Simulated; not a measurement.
The input, for the program:

```yaml
crystal:
  periodic: [false, false, false]
  atoms:
    - {symbol: S, position_ang: [0.007419, -0.036375, -0.001052]}
    - {symbol: H, position_ang: [-0.157455, 1.329479, 0.010541]}
    - {symbol: H, position_ang: [-0.080835, -0.058514, 1.522488]}
    - {symbol: H, position_ang: [0.002274, -0.113784, -1.499552]}
basis:
  gaussian: {orbitals: def2-TZVP}
total_charge: 1
magnetization: {spin_polarized: false, initial_magnetization: 2}
correlation: {active_space: {ras: {orbitals: [3, 2, 45], electrons: 8, max_holes: 2, max_particles: 2}, fixed_orbitals: true}}
output: {forces: true}
```

```sh
$ dft run in.yaml --threads 1 --pin off --events-out ev --progress --plain --max-ram 2393MiB
```

Output:

```
374 factors; integrals over basis functions are off by at most 9.6e-4 eV
mean field evaluation 1: about -10851.9959 eV, gradient 1.0e1 eV
mean field evaluation 2: about -10852.0013 eV, gradient 1.0e1 eV
mean field evaluation 4: about -10852.5342 eV, gradient 1.1e0 eV
mean field evaluation 8: about -10852.5442 eV, gradient 3.0e-3 eV
mean field -10852.54424654 eV, -398.8236449417 hartree, gradient 3.0e-6 eV, S^2 2.000000; 0 other end points of the search recorded, 0 dependent functions left out
reference -10852.54424654 eV, -398.8236449417 hartree; 10, 8 occupied and 45, 47 virtual orbitals, 374 factors
state -10857.69467824 eV, -399.0129198154 hartree
the calculation of the forces begins
Total energy: -10857.69467824 eV, -399.0129198154 hartree
Atom 0 at     0.007419    -0.036375    -0.001052 Å, force    -0.438595     0.344088     0.098327 eV/Å
Atom 1 at    -0.157455     1.329479     0.010541 Å, force     0.083599    -0.635304    -0.152059 eV/Å
Atom 2 at    -0.080835    -0.058514     1.522488 Å, force     0.184631     0.076259    -0.026178 eV/Å
Atom 3 at     0.002274    -0.113784    -1.499552 Å, force     0.170365     0.214957     0.079909 eV/Å
Dipole moment:    -0.028223     0.200319    -0.013977 e Å
```

Natural occupations: 1.9702 1.9529 1.9495 0.9952 0.9909 0.0306 0.0262 0.0130 0.0122 0.0109 0.0099 0.0081 0.0044 0.0037 0.0033 0.0028 0.0023 0.0021 0.0015 0.0014 0.0013 0.0010 0.0009 0.0008.

Forces (eV/Å):
```
S   -0.439  0.344  0.098
H    0.084 -0.635 -0.152
H    0.185  0.076 -0.026
H    0.170  0.215  0.080
```

Ran on 1 thread of Arm Neoverse V1, shared host: 3.7 s wall, 0.32 GiB peak host memory.
